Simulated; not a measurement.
Reaction: C3H4 (prop-1-yne, SMILES C#CC) → C2H (SMILES [C]#C, doublet) + CH3 (SMILES [CH3], doublet) (the C-C bond breaks)
Each species at its own B3LYP-D3(BJ)/def2-TZVP minimum.

Property: bond dissociation energy (0 K, harmonic B3LYP-D3(BJ) zero-point energies), in kcal/mol. Radicals and triplets start from unrestricted determinants; spin-orbit coupling is neglected. CBS(X,Y): correlation extrapolated as X^-3, Hartree-Fock from the larger set (Q,5: extrapolated as (X+1)exp(-9√X)). A bracket is a step between two methods taken in the basis named. The functionals are non-relativistic, so their misses hold any scalar relativity. Double hybrids freeze cores in their MP2 part. 'core' is core correlation in cc-pwCVTZ, 'X2C' scalar relativity in cc-pVTZ-DK, both at CCSD(T). The UHF reference of C2H ([C]#C, doublet) is spin-contaminated (<S^2> up to 0.36 over the pure value in the sets run).

CCSD(T)/CBS(cc-pVQZ,cc-pV5Z) + [CCSDT(Q) - CCSD(T)]/cc-pVDZ + core + X2C gives 124.3 kcal/mol.

How far off this value is PBE/def2-TZVPD, in which direction, and which of these levels come nearer: r2SCAN/def2-TZVPD, B3LYP/def2-TZVPD, PBE0/def2-TZVPD, B2PLYP/def2-TZVPD, CCSD(T)/CBS(cc-pVQZ,cc-pV5Z) + core + X2C?

PBE gives 126.8 kcal/mol, 2.5 kcal/mol above it. Differences of the others: r2SCAN/def2-TZVPD -4.9; B3LYP/def2-TZVPD -1.6; PBE0/def2-TZVPD 1.2; B2PLYP/def2-TZVPD 0.3; CCSD(T)/CBS(cc-pVQZ,cc-pV5Z) + core + X2C 0.7 kcal/mol. Nearer than PBE: B3LYP/def2-TZVPD, PBE0/def2-TZVPD, B2PLYP/def2-TZVPD, CCSD(T)/CBS(cc-pVQZ,cc-pV5Z) + core + X2C.
